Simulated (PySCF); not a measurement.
Gas-phase reaction: 2 B + F2 = 2 BF

Method: PySCF energies (xtb for GFN2) plus ideal-gas RRHO corrections (1 bar). The comparison is the NASA 1993 polynomial table, which mixes measured and estimated data. † marks an energy on the PBE0/def2-TZVP geometry and frequencies; other levels use their own. CCSD(T) freezes the core. Open shells (unrestricted): B (multiplicity 2, electronic degeneracy 6); the rest are closed-shell singlets. GFN2 has no spin-polarisation term. Spin-orbit splitting is ignored; it lowers the true energy and changes the entropy of B. B3LYP is the form with VWN-RPA correlation. CCSD(T) isn't extrapolated to the basis-set limit; its ΔH°(298 K) is -1336.3 kJ in def2-SVP and -1335.2 kJ in def2-TZVPP. The harmonic model lacks anharmonicity and excited electronic states, which grow with temperature; levels with a mode under 35 cm⁻¹ are left out. The table's entry may be an old estimate for BF (not checked at source).

ΔH° and ΔS° at 298 K: table -1352 kJ, -109 J/K; B3LYP/def2-TZVP† -1345 kJ, -108 J/K; CCSD(T)/def2-TZVPP† -1335 kJ, -108 J/K; GFN2-xTB -1489 kJ, -110 J/K; HF/def2-TZVP† -1284 kJ, -108 J/K; M06-2X/def2-TZVP† -1388 kJ, -108 J/K.

### Question
With the heat capacities included, give log10 K at 600, 1200, 1600, 1800, 2000 K for each.

### Answer
```csv
T (K),table,B3LYP/def2-TZVP†,CCSD(T)/def2-TZVPP†,GFN2-xTB,HF/def2-TZVP†,M06-2X/def2-TZVP†
600,111.9,111.3,110.5,123.7,106.0,115.1
1200,52.8,52.5,52.1,58.6,49.9,54.4
1600,37.9,37.8,37.5,42.3,35.8,39.2
1800,33.0,32.9,32.6,36.8,31.1,34.1
2000,29.0,28.9,28.7,32.5,27.3,30.1
```
Ten kJ in ΔG° is worth 0.87 decades in K at 600 K and 0.26 at 2000 K. Holding ΔH° and ΔS° at their 298 K values would give 29.6 (table), 29.5 (B3LYP/def2-TZVP†), 29.2 (CCSD(T)/def2-TZVPP†) at 2000 K.
